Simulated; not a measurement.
Isolated molecules relaxed with PBE0-D4/def2-TZVP; ΔE leaves out vibrations. CCSD(T)/CBS adds triple-zeta CCSD(T) − MP2 to the extrapolated MP2 energy (def2 sets, frozen cores). Each species was taken in one conformer, which may not be the lowest.

Consider the substitution at a C–C bond: `CC(C)=CF` + `C=C(O)Cl` → `C=C(Cl)OC` + `C/C=C\F`.

| species | CCSD/CBS(def2) energy (Eh) |
| --- | --- |
| `CC(C)=CF` | -256.15700 |
| `C=C(O)Cl` | -612.79466 |
| `C=C(Cl)OC` | -652.03127 |
| `C/C=C\F` | -216.89950 |

Task: Work out ΔE.

Result: ΔE = (-652.03127) + (-216.89950) − (-256.15700) − (-612.79466) = 0.02089 Eh = +0.57 eV. CCSD(T)/CBS gives +0.57 eV.

Largest T1 diagnostic among the species: 0.011.

In def2-TZVPP, CCSD(T) changes the Hartree–Fock value by +0.08 eV (the triples alone add −0.00 eV) and MP2 changes it by +0.14 eV. From PBE to PBE0 (25 % exact exchange), in def2-TZVPP and without D4, ΔE moves by +0.03 eV.

Wall-clock times of runs on species here: CCSD(T)/def2-TZVPP single point (4 runs), 20 s to 1.7 min each. They ran on 2 to 4 threads of various Arm Neoverse and Intel Xeon processors (where recorded). Some shared hosts; development build.
